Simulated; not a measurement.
The structure below was handed to an optimiser as a first guess. C3H6, drawn as C=CC.

```xyz
9

C      0.2003    -0.0707     0.5387
C     -1.0464    -0.3292    -0.2490
C      1.2710     0.4899    -0.0280
H      0.2333    -0.3443     1.5892
H     -1.8117    -0.7976     0.4046
H     -0.8260    -1.0163    -1.0931
H     -1.4494     0.6266    -0.6456
H      2.1654     0.6692     0.5598
H      1.2636     0.7727    -1.0765
```
Charge 0, spin multiplicity 1.

Level of theory: PBE/def2-TZVP, restricted.

After 8 energy evaluations the energy has fallen by 4.12 kJ/mol and the intended bonds are there. The end point (Cs): first-order saddle, 213i cm⁻¹. The lowest imaginary mode moves mainly H5, H7, H6, H4, H9. The symmetry of the start probably held the run here.
Displaced along the imaginary mode, the structure relaxes by a further 8.23 kJ/mol and now the bonds are those of the previous point (now against before: another conformation, C–C–C–H torsions 0/121/180° against 0/60/180°). The end point (Cs): minimum.

Final geometry:
```xyz
9

C      0.2689    -0.1973     0.4323
C     -1.0504    -0.3563    -0.2564
C      1.2485     0.6231     0.0428
H      0.4228    -0.8131     1.3261
H     -1.8846    -0.1160     0.4229
H     -1.2056    -1.3980    -0.5816
H     -1.1270     0.2943    -1.1389
H      2.1893     0.6921     0.5908
H      1.1435     1.2574    -0.8416
```

Bonds are judged by distance (1.2 times the sum of covalent radii, 1.32 for bridging hydrogen, 1.5 where pieces are held stiffly; atoms across a flat four-ring of two O, N, S or halogen bridges, and doubly bridged s-block atoms, are not joined).
